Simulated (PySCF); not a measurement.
Compound: C2HFN (charge -1).
SMILES: `N#C[CH-]F`

The closed-shell ground state was solved at several levels (PySCF, density fitting, gas phase, non-relativistic). Geometry: PBE0-D3(BJ)/def2-SVP; no solvent, vibrations or thermal averaging. Where the HOMO energy is positive, the finite basis confines the outermost electrons. No diffuse functions stand in pcJ-1, pcSseg-1 and pcSseg-2, which bears on an anion's orbital energies.

```
          level  basis functions  total energy (Eh)  HOMO (eV)  LUMO (eV)  gap (eV)
    B3LYP/pcJ-1              118          -231.3737       0.94       5.85      4.91
B3LYP/def2-SVPD               91          -231.2165       0.52       4.92      4.40
  PBE0/pcSseg-1               73          -231.0929       0.71       6.07      5.36
```

What might wB97X-D/pcSseg-2 (158 basis functions) give for the same quantities?

Total energy -231.3867 Eh, HOMO -1.48 eV, LUMO 7.00 eV, gap 8.48 eV.

Over all these levels, which gives the widest orbital gap and which the narrowest?

wB97X-D/pcSseg-2 (range-separated hybrid) has the widest, 8.48 eV, and B3LYP/def2-SVPD (global hybrid, 20 % exact exchange) the narrowest, 4.40 eV. Functional and basis both differ between the two, so the spread mixes both effects.

The pairwise dispersion term of wB97X-D wasn't added to the energies; at a given geometry it leaves orbitals and properties as they are.

Wall time of the runs with 5 atoms in the input: PBE0/pcSseg-1 NMR shielding, 3 s; B3LYP/pcJ-1 indirect spin-spin coupling, 5.7 s; TDDFT B3LYP/def2-SVPD, 7.3 s; wB97X-D/pcSseg-2 NMR shielding, 7.7 s. They ran on one thread (processor not recorded). This isn't a like-for-like benchmark.
